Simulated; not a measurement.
Final energies of ethylene in kcal/mol relative to the state "singlet", each level at its own relaxed geometry (unnamed code in def2-TZVP; correlated levels with the program's default frozen cores; open shells unrestricted; singlets unrestricted at r2SCANh, unrestricted at CAM-B3LYP, restricted at MP2, restricted at CCSD(T)). Multiplicity 5 is not shown (unconverged, doubtful, dissociated or too high). These are local relaxations, not a global search.

The multiplicity alone is fixed; the levels may sit in different spatial states of the open shells.

CCSD(T) started from a stationary point reached with r2SCANh/def2-TZVP; MP2 started from a stationary point reached with r2SCANh/def2-TZVP, and so inherits that basin.

The structure taken as zero, at frozen-core CCSD(T)/def2-TZVP:

```xyz
6

C     -0.6672    -0.0407    -0.0045
C      0.6672     0.0406     0.0045
H     -1.2906     0.8366     0.1383
H     -1.1774    -0.9871    -0.1551
H      1.2906    -0.8367    -0.1383
H      1.1774     0.9871     0.1550
```
Charge 0, spin multiplicity 1.

```
state          ends at CCSD(T) as  r2SCANh  CAM-B3LYP   MP2     CCSD(T)
-------  ------------------------  -------  ---------  ----  ----------
singlet  bonds of the start (D2h)      0.0        0.0   0.0         0.0
triplet  bonds of the start (D2d)     56.6       63.8  70.1  (withheld)
```

**Question.** Estimate the withheld CCSD(T) energies.

**Answer.** 
- triplet, CCSD(T): 67.9
